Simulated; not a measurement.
# C₅H₁₀O: geometry at several levels, part 3 of 3

Wanted for C₅H₁₀O: geometry at several levels.

Gaussian bases. Earlier steps stand in the parts before.

## 5. Relaxation, LDA/def2-SVP

File input.yaml:

```yaml
crystal:
  periodic: [false, false, false]
  atoms:
    - { symbol: C, position_ang: [-1.5202558, -0.8298336, 0.45451127] }
    - { symbol: C, position_ang: [-0.90037067, 0.18119591, -0.51882454] }
    - { symbol: C, position_ang: [-1.80420257, 1.40379961, -0.71161536] }
    - { symbol: C, position_ang: [0.50924743, 0.60551698, -0.05823035] }
    - { symbol: C, position_ang: [1.50499198, -0.5320125, -0.05432228] }
    - { symbol: O, position_ang: [2.25034014, -0.81641068, 0.86042963] }
    - { symbol: H, position_ang: [-1.6461508, -0.38072448, 1.46268947] }
    - { symbol: H, position_ang: [-2.51946414, -1.16153162, 0.1064929] }
    - { symbol: H, position_ang: [-0.88828461, -1.73392801, 0.5728786] }
    - { symbol: H, position_ang: [-0.7881365, -0.31899695, -1.50942729] }
    - { symbol: H, position_ang: [-2.80953681, 1.10613055, -1.07332983] }
    - { symbol: H, position_ang: [-1.37689284, 2.11660468, -1.4463784] }
    - { symbol: H, position_ang: [-1.94163358, 1.95050947, 0.24542624] }
    - { symbol: H, position_ang: [0.90549654, 1.36918268, -0.76772116] }
    - { symbol: H, position_ang: [0.4930299, 1.06481183, 0.95256721] }
    - { symbol: H, position_ang: [1.51535232, -1.13442388, -1.0195061] }
basis:
  gaussian: { orbitals: def2-SVP }
hamiltonian:
  xc: lda
relax:
  f_tol: 0.004
  max_steps: 150
```

On the command line:

```console
$ dft run input.yaml --threads 4 --pin off --max-ram 10240MiB --backend cpu --events-out ev --progress --plain --runs-dir out
```

Output:

```text
Warning: RAYON_NUM_THREADS=4 ignored (pool sized by the plan → 4); use --threads N
The last accepted step is kept in <dir> (removed where the run ends without a failure and the disk answers)
Engine: dft, x86_64-unknown-linux-gnu
Functional definition: SPW92
  exchange = slater_x
  correlation = pw_c
1513 factors; their error is unknown
mean field evaluation 1: about -7308.7266 eV, gradient 7.9e1 eV
mean field evaluation 2: about -7282.5787 eV, gradient 1.3e2 eV
mean field evaluation 4: about -7323.9576 eV, gradient 1.6e1 eV
mean field evaluation 8: about -7324.4249 eV, gradient 2.4e-1 eV
mean field evaluation 16: about -7324.3564 eV, gradient 5.7e-4 eV
mean field -7324.35643579 eV, -269.1651343883 hartree, gradient 1.5e-5 eV, S^2 0.000000; 0 other end points of the search recorded, 0 dependent functions left out
the calculation of the forces begins
reference -7324.35646662 eV, -269.1651355210 hartree; 24, 24 occupied and 110, 110 virtual orbitals, 1513 factors
relax step   1: F+E_penalty+E_count = -7324.35643579 eV  Δ(F+E_penalty+E_count) = +0.000e0 eV  max|allowed force component| = 6.012e-1 eV/Å  Δτ_max = 0.0000 Å  (30 SCF iters, accepted)
these checks for a lower state are left out or cut short: starts, cluster_reference, orbital_swaps, neighbouring_geometries, increment
1513 factors; their error is unknown
mean field -7324.38311334 eV, -269.1661147702 hartree, gradient 1.0e-5 eV, S^2 0.000000; 0 other end points of the search recorded, 0 dependent functions left out
the calculation of the forces begins
reference -7324.38314396 eV, -269.1661158952 hartree; 24, 24 occupied and 110, 110 virtual orbitals, 1513 factors
relax step   2: F+E_penalty+E_count = -7324.38311334 eV  Δ(F+E_penalty+E_count) = -2.668e-2 eV  max|allowed force component| = 2.752e-1 eV/Å  Δτ_max = 0.0449 Å  (31 SCF iters, accepted)
these checks for a lower state are left out or cut short: starts, cluster_reference, orbital_swaps, neighbouring_geometries, increment
1513 factors; their error is unknown
mean field evaluation 32: about -7324.3867 eV, gradient 1.9e-3 eV
mean field -7324.38671519 eV, -269.1662471355 hartree, gradient 9.2e-6 eV, S^2 0.000000; 0 other end points of the search recorded, 0 dependent functions left out
the calculation of the forces begins
reference -7324.38674572 eV, -269.1662482577 hartree; 24, 24 occupied and 110, 110 virtual orbitals, 1513 factors
relax step   3: F+E_penalty+E_count = -7324.38671519 eV  Δ(F+E_penalty+E_count) = -3.602e-3 eV  max|allowed force component| = 7.950e-2 eV/Å  Δτ_max = 0.0286 Å  (32 SCF iters, accepted)
these checks for a lower state are left out or cut short: starts, cluster_reference, orbital_swaps, neighbouring_geometries, increment
1513 factors; their error is unknown
mean field -7324.38628758 eV, -269.1662314213 hartree, gradient 9.2e-6 eV, S^2 0.000000; 0 other end points of the search recorded, 0 dependent functions left out
the calculation of the forces begins
reference -7324.38631813 eV, -269.1662325438 hartree; 24, 24 occupied and 110, 110 virtual orbitals, 1513 factors
relax step   4: F+E_penalty+E_count = -7324.38628758 eV  Δ(F+E_penalty+E_count) = +4.276e-4 eV  max|allowed force component| = 1.259e-1 eV/Å  Δτ_max = 0.0107 Å  (32 SCF iters, rejected (line search))
these checks for a lower state are left out or cut short: starts, cluster_reference, orbital_swaps, neighbouring_geometries, increment
1513 factors; their error is unknown
mean field -7324.38707857 eV, -269.1662604897 hartree, gradient 9.3e-6 eV, S^2 0.000000; 0 other end points of the search recorded, 0 dependent functions left out
the calculation of the forces begins
reference -7324.38710912 eV, -269.1662616123 hartree; 24, 24 occupied and 110, 110 virtual orbitals, 1513 factors
relax step   5: F+E_penalty+E_count = -7324.38707857 eV  Δ(F+E_penalty+E_count) = -3.634e-4 eV  max|allowed force component| = 7.814e-3 eV/Å  Δτ_max = 0.0052 Å  (32 SCF iters, accepted)
these checks for a lower state are left out or cut short: starts, cluster_reference, orbital_swaps, neighbouring_geometries, increment
1513 factors; their error is unknown
mean field -7324.38722610 eV, -269.1662659113 hartree, gradient 9.3e-6 eV, S^2 0.000000; 0 other end points of the search recorded, 0 dependent functions left out
the calculation of the forces begins
reference -7324.38725664 eV, -269.1662670336 hartree; 24, 24 occupied and 110, 110 virtual orbitals, 1513 factors
relax step   6: F+E_penalty+E_count = -7324.38722610 eV  Δ(F+E_penalty+E_count) = -1.475e-4 eV  max|allowed force component| = 1.045e-2 eV/Å  Δτ_max = 0.0117 Å  (32 SCF iters, accepted)
these checks for a lower state are left out or cut short: starts, cluster_reference, orbital_swaps, neighbouring_geometries, increment
1513 factors; their error is unknown
mean field -7324.38736594 eV, -269.1662710501 hartree, gradient 9.3e-6 eV, S^2 0.000000; 0 other end points of the search recorded, 0 dependent functions left out
the calculation of the forces begins
reference -7324.38739646 eV, -269.1662721720 hartree; 24, 24 occupied and 110, 110 virtual orbitals, 1513 factors
relax step   7: F+E_penalty+E_count = -7324.38736594 eV  Δ(F+E_penalty+E_count) = -1.398e-4 eV  max|allowed force component| = 1.684e-2 eV/Å  Δτ_max = 0.0184 Å  (31 SCF iters, accepted)
these checks for a lower state are left out or cut short: starts, cluster_reference, orbital_swaps, neighbouring_geometries, increment
1513 factors; their error is unknown
mean field evaluation 64: about -7324.4152 eV, gradient 8.6e-2 eV
mean field -7324.34665921 eV, -269.1647751053 hartree, gradient 9.7e-6 eV, S^2 0.000000; 0 other end points of the search recorded, 0 dependent functions left out
the calculation of the forces begins
reference -7324.34668959 eV, -269.1647762221 hartree; 24, 24 occupied and 110, 110 virtual orbitals, 1513 factors
relax step   8: F+E_penalty+E_count = -7324.34665921 eV  Δ(F+E_penalty+E_count) = +4.071e-2 eV  max|allowed force component| = 7.060e-1 eV/Å  Δτ_max = 0.0620 Å  (30 SCF iters, rejected (line search))
these checks for a lower state are left out or cut short: starts, cluster_reference, orbital_swaps, neighbouring_geometries, increment
1513 factors; their error is unknown
mean field -7324.38744407 eV, -269.1662739213 hartree, gradient 9.2e-6 eV, S^2 0.000000; 0 other end points of the search recorded, 0 dependent functions left out
the calculation of the forces begins
reference -7324.38747456 eV, -269.1662750418 hartree; 24, 24 occupied and 110, 110 virtual orbitals, 1513 factors
relax step   9: F+E_penalty+E_count = -7324.38744407 eV  Δ(F+E_penalty+E_count) = -7.813e-5 eV  max|allowed force component| = 2.072e-2 eV/Å  Δτ_max = 0.0310 Å  (30 SCF iters, accepted)
these checks for a lower state are left out or cut short: starts, cluster_reference, orbital_swaps, neighbouring_geometries, increment
1513 factors; their error is unknown
mean field -7324.38760477 eV, -269.1662798272 hartree, gradient 9.3e-6 eV, S^2 0.000000; 0 other end points of the search recorded, 0 dependent functions left out
the calculation of the forces begins
reference -7324.38763526 eV, -269.1662809475 hartree; 24, 24 occupied and 110, 110 virtual orbitals, 1513 factors
relax step  10: F+E_penalty+E_count = -7324.38760477 eV  Δ(F+E_penalty+E_count) = -1.607e-4 eV  max|allowed force component| = 1.330e-2 eV/Å  Δτ_max = 0.0154 Å  (32 SCF iters, accepted)
these checks for a lower state are left out or cut short: starts, cluster_reference, orbital_swaps, neighbouring_geometries, increment
1513 factors; their error is unknown
mean field -7324.38762368 eV, -269.1662805222 hartree, gradient 1.0e-5 eV, S^2 0.000000; 0 other end points of the search recorded, 0 dependent functions left out
the calculation of the forces begins
reference -7324.38765417 eV, -269.1662816423 hartree; 24, 24 occupied and 110, 110 virtual orbitals, 1513 factors
relax step  11: F+E_penalty+E_count = -7324.38762368 eV  Δ(F+E_penalty+E_count) = -1.891e-5 eV  max|allowed force component| = 8.177e-3 eV/Å  Δτ_max = 0.0039 Å  (24 SCF iters, accepted)
these checks for a lower state are left out or cut short: starts, cluster_reference, orbital_swaps, neighbouring_geometries, increment
1513 factors; their error is unknown
mean field -7324.38762629 eV, -269.1662806178 hartree, gradient 1.7e-5 eV, S^2 0.000000; 0 other end points of the search recorded, 0 dependent functions left out
the calculation of the forces begins
reference -7324.38765677 eV, -269.1662817379 hartree; 24, 24 occupied and 110, 110 virtual orbitals, 1513 factors
relax step  12: F+E_penalty+E_count = -7324.38762629 eV  Δ(F+E_penalty+E_count) = -2.602e-6 eV  max|allowed force component| = 7.254e-4 eV/Å  Δτ_max = 0.0016 Å  (23 SCF iters, accepted)
1513 factors; their error is unknown
mean field evaluation 96: about -7324.4555 eV, gradient 3.2e-1 eV
mean field -7324.38762629 eV, -269.1662806178 hartree, gradient 1.7e-5 eV, S^2 0.000000; 1 other end points of the search recorded, 0 dependent functions left out
the calculation of the forces begins
reference -7324.38765677 eV, -269.1662817379 hartree; 24, 24 occupied and 110, 110 virtual orbitals, 1513 factors
Total energy: -7324.38765677 eV, -269.1662817379 hartree
Atom 0 at    -1.493929    -0.817525     0.432846 Å, force     0.000034     0.000074     0.000232 eV/Å
Atom 1 at    -0.891208     0.189001    -0.526163 Å, force    -0.000725     0.000161    -0.000154 eV/Å
Atom 2 at    -1.792145     1.391197    -0.706430 Å, force    -0.000249    -0.000167    -0.000251 eV/Å
Atom 3 at     0.493678     0.604504    -0.055118 Å, force    -0.000344    -0.000412     0.000097 eV/Å
Atom 4 at     1.460721    -0.532734    -0.040937 Å, force     0.000073     0.000536    -0.000011 eV/Å
Atom 5 at     2.255376    -0.773731     0.832561 Å, force    -0.000015     0.000018    -0.000420 eV/Å
Atom 6 at    -1.628608    -0.361099     1.439880 Å, force     0.000137    -0.000174    -0.000058 eV/Å
Atom 7 at    -2.489532    -1.168512     0.086404 Å, force     0.000095     0.000215    -0.000226 eV/Å
Atom 8 at    -0.843571    -1.711158     0.561709 Å, force     0.000009     0.000123     0.000069 eV/Å
Atom 9 at    -0.765675    -0.308824    -1.520393 Å, force    -0.000004     0.000059     0.000021 eV/Å
Atom 10 at    -2.799877     1.092558    -1.067536 Å, force     0.000469    -0.000060     0.000121 eV/Å
Atom 11 at    -1.370868     2.120426    -1.431874 Å, force     0.000108     0.000093     0.000119 eV/Å
Atom 12 at    -1.930054     1.923502     0.261824 Å, force    -0.000111     0.000048    -0.000003 eV/Å
Atom 13 at     0.911695     1.368603    -0.756956 Å, force     0.000172    -0.000310    -0.000128 eV/Å
Atom 14 at     0.471602     1.064942     0.959247 Å, force     0.000114    -0.000042     0.000286 eV/Å
Atom 15 at     1.395926    -1.191262    -0.973423 Å, force     0.000237    -0.000162     0.000307 eV/Å
Dipole moment:    -0.425437     0.196902    -0.313271 e Å
```

Wall time 12 s (4 threads of Intel Xeon Platinum 8488C (Sapphire Rapids), shared host); peak memory 0.19 GiB.

Step by step:

```
step  energy from step 1 (eV)  largest force component (eV/Å)
   1                   0.0000                          0.6012
   2                  -0.0267                          0.2752
   3                  -0.0303                          0.0795
   4                  -0.0299                          0.1259
   5                  -0.0306                          0.0078
   6                  -0.0308                          0.0104
   7                  -0.0309                          0.0168
   8                   0.0098                          0.7060
   9                  -0.0310                          0.0207
  10                  -0.0312                          0.0133
  11                  -0.0312                          0.0082
  12                  -0.0312                          0.0007
```

Step 1 is the start. Steps 4, 8 were tried and not accepted.

Before: Bond lengths (14 of 15 bonds, heavy atoms first): C1–C2 1.534 Å, C2–C3 1.533 Å, C2–C4 1.542 Å, C4–C5 1.512 Å, C5–O6 1.214 Å, C1–H7 1.111 Å, C1–H8 1.109 Å, C1–H9 1.109 Å, C2–H10 1.115 Å, C3–H11 1.109 Å, C3–H12 1.109 Å, C3–H13 1.111 Å, C4–H14 1.115 Å, C4–H15 1.110 Å. Angles (14 of 27 angles, heavy atoms first): C1–C2–C3 111.5°, C1–C2–C4 111.2°, C3–C2–C4 110.9°, C2–C4–C5 113.3°, C4–C5–O6 125.6°, C1–C2–H10 108.0°, C3–C2–H10 107.8°, C4–C2–H10 107.3°, C2–C1–H7 110.8°, C2–C1–H8 111.2°, C2–C1–H9 112.0°, C2–C3–H11 111.2°, C2–C3–H12 111.6°, C2–C3–H13 110.9°.

After: Bond lengths (14 of 15 bonds, heavy atoms first): C1–C2 1.515 Å, C2–C3 1.513 Å, C2–C4 1.521 Å, C4–C5 1.493 Å, C5–O6 1.205 Å, C1–H7 1.114 Å, C1–H8 1.111 Å, C1–H9 1.113 Å, C2–H10 1.119 Å, C3–H11 1.111 Å, C3–H12 1.112 Å, C3–H13 1.114 Å, C4–H14 1.119 Å, C4–H15 1.114 Å. Angles (14 of 27 angles, heavy atoms first): C1–C2–C3 111.5°, C1–C2–C4 110.3°, C3–C2–C4 111.2°, C2–C4–C5 112.6°, C4–C5–O6 125.9°, C1–C2–H10 108.1°, C3–C2–H10 108.3°, C4–C2–H10 107.1°, C2–C1–H7 110.4°, C2–C1–H8 111.6°, C2–C1–H9 112.0°, C2–C3–H11 111.4°, C2–C3–H12 111.9°, C2–C3–H13 110.5°.

## 6. Relaxation, PBE-D4/def2-SVP

Changes to input.yaml since step 5:

```diff
@@ -22,3 +22,4 @@
 hamiltonian:
-  xc: lda
+  xc: pbe
+  dispersion: d4
 relax:
```

On the command line:

```console
$ dft run input.yaml --threads 4 --pin off --max-ram 10240MiB --backend cpu --events-out ev --progress --plain --runs-dir out
```

Output, shortened:

```text
Warning: RAYON_NUM_THREADS=4 ignored (pool sized by the plan → 4); use --threads N
[...]
[... 1 set-up line as earlier in the session ...]
[...]
1513 factors; their error is unknown
[...]
mean field -7380.10913330 eV, -271.2140082312 hartree, gradient 1.9e-5 eV, S^2 0.000000; 0 other end points of the search recorded, 0 dependent functions left out
[...]
reference -7380.10916648 eV, -271.2140094504 hartree; 24, 24 occupied and 110, 110 virtual orbitals, 1513 factors
[...]
Atom 11 at    -1.382852     2.112172    -1.453323 Å, force     0.000104    -0.000232    -0.000133 eV/Å
Atom 12 at    -1.938366     1.952890     0.242245 Å, force    -0.000086    -0.000224     0.000087 eV/Å
Atom 13 at     0.905744     1.372443    -0.770384 Å, force    -0.000190     0.000115    -0.000187 eV/Å
Atom 14 at     0.493566     1.064397     0.951706 Å, force    -0.000038    -0.000069     0.000241 eV/Å
Atom 15 at     1.543877    -1.102851    -1.042648 Å, force    -0.000246     0.000013    -0.000158 eV/Å
Dipole moment:    -0.392100     0.206544    -0.327699 e Å
```

Run time: 18 s. Hardware: 4 threads of Intel Xeon Platinum 8488C (Sapphire Rapids), shared host; peak memory 0.2 GiB.

Step by step:

| step | E - E(step 1) (eV) | largest force component (eV/Å) |
| --- | --- | --- |
| 1 | 0.0000 | 0.0125 |
| 2 | -0.0001 | 0.0114 |
| 3 | -0.0001 | 0.0227 |
| 4 | -0.0001 | 0.0107 |
| 5 | -0.0001 | 0.0126 |
| 6 | -0.0002 | 0.0091 |
| 7 | -0.0003 | 0.0038 |
| 8 | -0.0003 | 0.0105 |
| 9 | 0.2228 | 4.4620 |
| 10 | -0.0003 | 0.0025 |
| 11 | -0.0003 | 0.0073 |
| 12 | -0.0003 | 0.0067 |
| 13 | -0.0003 | 0.0006 |

Step 1 is the start. Steps 9, 12 were tried and not accepted.

Before: Bond lengths (14 of 15 bonds, heavy atoms first): C1–C2 1.534 Å, C2–C3 1.533 Å, C2–C4 1.542 Å, C4–C5 1.512 Å, C5–O6 1.214 Å, C1–H7 1.111 Å, C1–H8 1.109 Å, C1–H9 1.109 Å, C2–H10 1.115 Å, C3–H11 1.109 Å, C3–H12 1.109 Å, C3–H13 1.111 Å, C4–H14 1.115 Å, C4–H15 1.110 Å. Angles (14 of 27 angles, heavy atoms first): C1–C2–C3 111.5°, C1–C2–C4 111.2°, C3–C2–C4 110.9°, C2–C4–C5 113.3°, C4–C5–O6 125.6°, C1–C2–H10 108.0°, C3–C2–H10 107.8°, C4–C2–H10 107.3°, C2–C1–H7 110.8°, C2–C1–H8 111.2°, C2–C1–H9 112.0°, C2–C3–H11 111.2°, C2–C3–H12 111.6°, C2–C3–H13 110.9°.

After: Bond lengths (14 of 15 bonds, heavy atoms first): C1–C2 1.534 Å, C2–C3 1.533 Å, C2–C4 1.544 Å, C4–C5 1.511 Å, C5–O6 1.214 Å, C1–H7 1.111 Å, C1–H8 1.109 Å, C1–H9 1.109 Å, C2–H10 1.115 Å, C3–H11 1.109 Å, C3–H12 1.109 Å, C3–H13 1.111 Å, C4–H14 1.115 Å, C4–H15 1.110 Å. Angles (14 of 27 angles, heavy atoms first): C1–C2–C3 111.5°, C1–C2–C4 111.1°, C3–C2–C4 110.9°, C2–C4–C5 113.0°, C4–C5–O6 125.6°, C1–C2–H10 108.0°, C3–C2–H10 107.8°, C4–C2–H10 107.2°, C2–C1–H7 110.8°, C2–C1–H8 111.2°, C2–C1–H9 112.0°, C2–C3–H11 111.2°, C2–C3–H12 111.7°, C2–C3–H13 110.9°.

## 7. Geometries side by side

```
          level  C1–C2 (Å)  C2–C3 (Å)  C2–C4 (Å)  rotational constants (MHz)  dipole (D)  CPU time
      HF/STO-3G     1.5456     1.5453     1.5519        6982.7, 1945.2, 1665        1.86      21 s
      HF/6-31G*     1.5321     1.5304     1.5388      7109.1, 1980.6, 1693.8        3.15      68 s
   LDA/def2-SVP     1.5153     1.5131     1.5207      7276.8, 1967.9, 1694.5        2.71      41 s
PBE-D4/def2-SVP     1.5344     1.5328     1.5437        7036.6, 1944.7, 1667        2.65      65 s
```

Constants are for the commonest isotopes at the equilibrium geometry; times are CPU times of the relaxations.

## 8. Outcome

What follows sums up all 3 parts.

```
                quantity    value
C1–C2 at PBE-D4/def2-SVP  1.534 Å
C2–C3 at PBE-D4/def2-SVP  1.533 Å
C2–C4 at PBE-D4/def2-SVP  1.544 Å
```

What this shows: The C–C distance spreads over 0.030 Å, from LDA/def2-SVP (shortest) to HF/STO-3G.
